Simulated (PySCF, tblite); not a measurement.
# H₅O₂F, a solvent cluster: infrared bands, interaction energy, NMR shifts, spin-spin couplings and electronic excitations, part 4 of 4

tblite 0.8.0 and PySCF 2.14.0. Atoms count from 0, parts from 1. Earlier steps stand in the parts before.

### 11 Shielding tensors: KT3/STO-3G

The job: settings as JSON, then the geometry in Å.

```
{"job": {"kind": "nmr", "xc": "KT3", "basis": "STO-3G", "pop": true, "scf": {"damp": 0.1, "conv": 1e-07}}, "charge": 0, "multiplicity": 1, "parts": [{"atoms": "0-2", "charge": 0, "multiplicity": 1}, {"atoms": "3-5", "charge": 0, "multiplicity": 1}, {"atoms": "6-7", "charge": 0, "multiplicity": 1}]}
O      0.260463     0.159849    -0.276072
H     -0.676577     0.144095    -0.484768
H      0.333039    -0.055760     0.667104
O      1.860186     2.196899     0.485495
H      2.752389     2.171570     0.129418
H      1.306768     1.639890    -0.100629
F      1.217331     0.618279     2.322837
H      1.569523     1.303616     1.747358
```

With the program's defaults for keys left out, this is: GIAO KT3/STO-3G NMR shielding, non-relativistic, gas phase.

Standard output:

```text
damping 0.10 in the first 6 cycles
final grid: 60880 points
cycle   1  E = -252.6312764760  dE =  2.723e-01  |g| = 6.568e-01  |ddm| = 2.653e+00
cycle   2  E = -252.7342185489  dE = -1.029e-01  |g| = 4.186e-01  |ddm| = 1.584e+00
cycle   3  E = -252.7650973675  dE = -3.088e-02  |g| = 2.910e-01  |ddm| = 9.880e-01
cycle   4  E = -252.7763599438  dE = -1.126e-02  |g| = 2.293e-01  |ddm| = 7.141e-01
cycle   5  E = -252.7818086373  dE = -5.449e-03  |g| = 1.872e-01  |ddm| = 5.814e-01
cycle   6  E = -252.7798315938  dE =  1.977e-03  |g| = 2.032e-01  |ddm| = 5.574e-01
cycle   7  E = -252.7774731995  dE =  2.358e-03  |g| = 2.179e-01  |ddm| = 6.114e-01
cycle   8  E = -252.7933835882  dE = -1.591e-02  |g| = 8.567e-03  |ddm| = 3.256e-01
cycle   9  E = -252.7934107864  dE = -2.720e-05  |g| = 1.742e-03  |ddm| = 1.649e-02
cycle  10  E = -252.7934116639  dE = -8.775e-07  |g| = 6.390e-04  |ddm| = 3.277e-03
cycle  11  E = -252.7934118011  dE = -1.372e-07  |g| = 1.803e-05  |ddm| = 9.585e-04
cycle  12  E = -252.7934118013  dE = -1.921e-10  |g| = 1.945e-06  |ddm| = 5.367e-05
converged SCF energy = -252.7934118013

GIAO shielding tensors (ppm)
atom      isotropic    diamagn.    paramagn.     s11        s22        s33       span
  0 O      342.251     378.502     -36.251    337.370    339.871    349.513     12.142
  1 H       33.584      30.509       3.075     26.846     30.224     43.683     16.837
  2 H       31.863      30.000       1.863     23.811     29.259     42.520     18.709
  3 O      345.076     379.258     -34.182    338.030    342.151    355.047     17.017
  4 H       33.474      30.262       3.213     26.860     29.839     43.724     16.864
  5 H       30.357      28.270       2.087     21.845     25.399     43.827     21.983
  6 F      420.476     460.405     -39.929    385.989    391.369    484.070     98.081
  7 H       30.917      28.297       2.620     20.420     25.080     47.252     26.832

== part 1 alone, relaxed ==
damping 0.10 in the first 6 cycles
final grid: 21952 points
cycle   1  E = -76.2297672702  dE =  1.169e-01  |g| = 4.728e-01  |ddm| = 1.668e+00
cycle   2  E = -76.2658393043  dE = -3.607e-02  |g| = 3.598e-01  |ddm| = 1.213e+00
cycle   3  E = -76.2853122798  dE = -1.947e-02  |g| = 2.683e-01  |ddm| = 9.085e-01
cycle   4  E = -76.2957539029  dE = -1.044e-02  |g| = 2.048e-01  |ddm| = 6.778e-01
cycle   5  E = -76.3018358087  dE = -6.082e-03  |g| = 1.545e-01  |ddm| = 5.186e-01
cycle   6  E = -76.3024256068  dE = -5.898e-04  |g| = 1.491e-01  |ddm| = 4.366e-01
cycle   7  E = -76.3031984198  dE = -7.728e-04  |g| = 1.410e-01  |ddm| = 4.174e-01
cycle   8  E = -76.3099314258  dE = -6.733e-03  |g| = 7.279e-04  |ddm| = 1.995e-01
cycle   9  E = -76.3099316388  dE = -2.130e-07  |g| = 2.394e-05  |ddm| = 1.494e-03
cycle  10  E = -76.3099316391  dE = -2.430e-10  |g| = 3.152e-07  |ddm| = 5.164e-05
converged SCF energy = -76.3099316391

GIAO shielding tensors (ppm)
atom      isotropic    diamagn.    paramagn.     s11        s22        s33       span
  0 O      328.810     376.941     -48.131    323.546    329.873    333.010      9.464
  1 H       33.860      30.257       3.603     27.583     31.620     42.377     14.794
  2 H       33.860      30.257       3.603     27.583     31.620     42.377     14.794

== part 3 alone, relaxed ==
damping 0.10 in the first 6 cycles
final grid: 16976 points
cycle   1  E = -100.0614843953  dE =  3.881e-02  |g| = 3.263e-01  |ddm| = 1.188e+00
cycle   2  E = -100.0941563016  dE = -3.267e-02  |g| = 1.915e-01  |ddm| = 8.732e-01
cycle   3  E = -100.1039054050  dE = -9.749e-03  |g| = 1.104e-01  |ddm| = 5.017e-01
cycle   4  E = -100.1072647274  dE = -3.359e-03  |g| = 6.551e-02  |ddm| = 2.941e-01
cycle   5  E = -100.1084072849  dE = -1.143e-03  |g| = 3.842e-02  |ddm| = 1.733e-01
cycle   6  E = -100.1086572200  dE = -2.499e-04  |g| = 2.968e-02  |ddm| = 1.138e-01
cycle   7  E = -100.1088072721  dE = -1.501e-04  |g| = 2.263e-02  |ddm| = 8.732e-02
cycle   8  E = -100.1090187672  dE = -2.115e-04  |g| = 3.753e-05  |ddm| = 3.772e-02
cycle   9  E = -100.1090187679  dE = -6.268e-10  |g| = 9.277e-07  |ddm| = 8.041e-05
converged SCF energy = -100.1090187679

GIAO shielding tensors (ppm)
atom      isotropic    diamagn.    paramagn.     s11        s22        s33       span
  0 F      376.407     456.804     -80.397    325.297    325.297    478.625    153.328
  1 H       36.214      30.084       6.130     32.118     32.118     44.406     12.288
```

Run time: 2.6 s. Hardware: 1 thread of AMD EPYC 7R13, shared host.

A minimal basis is unusable here, so the run is left out of the summary.

### 12 Nuclear shieldings: CAM-B3LYP/6-311+G(2d,p)

The job: settings as JSON, then the geometry in Å.

```
{"job": {"kind": "nmr", "xc": "CAM-B3LYP", "basis": "6-311+G(2d,p)", "pop": false, "scf": {"guess": "random", "max_cycle": 91}, "iso": false}, "charge": -1, "multiplicity": 1, "parts": [{"atoms": "0-2", "charge": 0, "multiplicity": 1}, {"atoms": "3-5", "charge": 0, "multiplicity": 1}, {"atoms": "6-7", "charge": 0, "multiplicity": 1}]}
O      0.260463     0.159849    -0.276072
H     -0.676577     0.144095    -0.484768
H      0.333039    -0.055760     0.667104
O      1.860186     2.196899     0.485495
H      2.752389     2.171570     0.129418
H      1.306768     1.639890    -0.100629
F      1.217331     0.618279     2.322837
H      1.569523     1.303616     1.747358
```

With the program's defaults for keys left out, this is: CAM-B3LYP/6-311+G(2d,p).

Standard output:

```text
RuntimeError: Electron number 31 and spin 0 are not consistent
Note mol.spin = 2S = Nalpha - Nbeta, not 2S+1
```

It took 0.02 s on 1 thread of AMD EPYC 7R13, shared host.

Why it failed: Charge and multiplicity don't fit the number of electrons: an even count needs an odd multiplicity, and the reverse. Cure: mend the charge or the multiplicity.

### 13 Side by side

Energies in kcal/mol, with wall time:

| run | counterpoise | BSSE | electrostatic | Pauli | orbital | dispersion | time |
| --- | --- | --- | --- | --- | --- | --- | --- |
| PBE0-D3(BJ)/def2-TZVPD | -21.05 | 0.23 | -36.49 | 37.89 | -21.71 | -0.98 | 19 s |
| PBE0-D4/def2-TZVPD | -20.94 | 0.23 | -36.49 | 37.89 | -21.71 | -0.86 | 11 s |
| LC-wPBE-D3(BJ)/def2-SVPD | -19.90 | 1.50 | -36.80 | 38.53 | -22.12 | -1.01 | 8.7 s |

### 14 Outcome

What follows sums up all 4 parts.

| quantity | value |
| --- | --- |
| binding energy (GFN2-xTB) | -19.99 kcal/mol |
| strongest single infrared mode (GFN2-xTB) | 2852 cm⁻¹ |
| point group | C1 |
| rotational constants (main isotopes) | 8.40, 6.59, 3.75 GHz |
| interaction energy, counterpoise (PBE0-D3(BJ)/def2-TZVPD) | -21.05 kcal/mol |
| superposition error | 0.23 kcal/mol |
| binding energy (with deformation) | -19.61 kcal/mol |
| ΔG of binding, 298 K, 1 atm (xTB thermal terms) | -0.4 kcal/mol |
| shieldings of H, O, F (PBE0/pcSseg-1) | H7 22.1, H5 25.8, H2 28.3, H4 30.1, H1 30.4, O3 312.4, O0 324.7, F6 408.4 ppm |
| largest proton shift on binding | H7, +7.18 ppm |
| largest coupling of the table (B3LYP/pcJ-1) | ¹J(F,H) F6–H7, 340.4 Hz |
| lowest singlet (B3LYP/def2-SVPD) | 7.96 eV (156 nm), f = 0.074 |
| lowest triplet | 7.54 eV |
| range of the interaction energy over the runs of this table | -21.05 to -19.90 kcal/mol |
| runs | 11, of which 1 failed and 1 ended on unsound input |

**Reading.** In the one minimum found, at its xTB geometry, the leading contact, judged by the atoms' radii, is H7···O3 (hydrogen bond, 1.52 Å). Further contacts there: H5···O0 (hydrogen bond, 1.81 Å), H2···F6 (hydrogen bond, 2.15 Å). A later relaxation moves these distances. No mode is imaginary at GFN2-xTB; the softest lies at 120 cm⁻¹. The optimisation took 5 steps and gained 0.027 eV; among the close pairs (by a distance rule), F6–H7 changed most, from 0.978 to 0.962 Å. Of the attraction, electrostatic 62 %, orbital 37 %, dispersion 2 %; Pauli repulsion takes back 37.89 kcal/mol. Pairs sum to -17.37 kcal/mol; the many-body rest, -3.69, is cooperative. With harmonic xTB thermal terms the free energy of binding in the gas phase is about -0.4 kcal/mol; soft modes make that rough. On binding (GIAO PBE0/pcSseg-1 NMR shielding, non-relativistic, gas phase), H7 moves most among the protons, 7.18 ppm downfield. The interaction energy runs from -21.05 (PBE0-D3(BJ)/def2-TZVPD) to -19.90 kcal/mol (LC-wPBE-D3(BJ)/def2-SVPD).
